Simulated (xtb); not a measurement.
C₂H₅O, quartet, at the GFN2-xTB geometry of the ethoxide anion, CH₃CH₂O⁻ (the neutral ethoxy radical in an excited spin state, not relaxed; its ground state is a doublet).

xtb was given this input:
```
$ xtb mol.xyz --gfn 2 --chrg 0 --uhf 3 --json

# file mol.xyz
8

C      1.14079889    -0.41047783    -0.00910137
C     -0.15104036     0.49608328    -0.00011144
O     -1.28599144    -0.12785782     0.01201976
H      0.01912236     1.20779716     0.90182864
H      0.00273178     1.20239996    -0.90920924
H      2.05088849     0.19671438    -0.01914757
H      1.14631297    -1.04620846     0.87611273
H      1.13032475    -1.05147317    -0.89046572
```

Q: What is the computed partial charges in atom order (GFN2-xTB run with xtb)?

A: C1 -0.16, C2 0.00, O3 -0.24, H4 0.11, H5 0.11, H6 0.04, H7 0.07, H8 0.07

Q: Predict the dipole moment from GFN2-xTB.

A: 2.08 D

Q: What is the computed total energy (GFN2-xTB)?

A: -10.3175 Eh
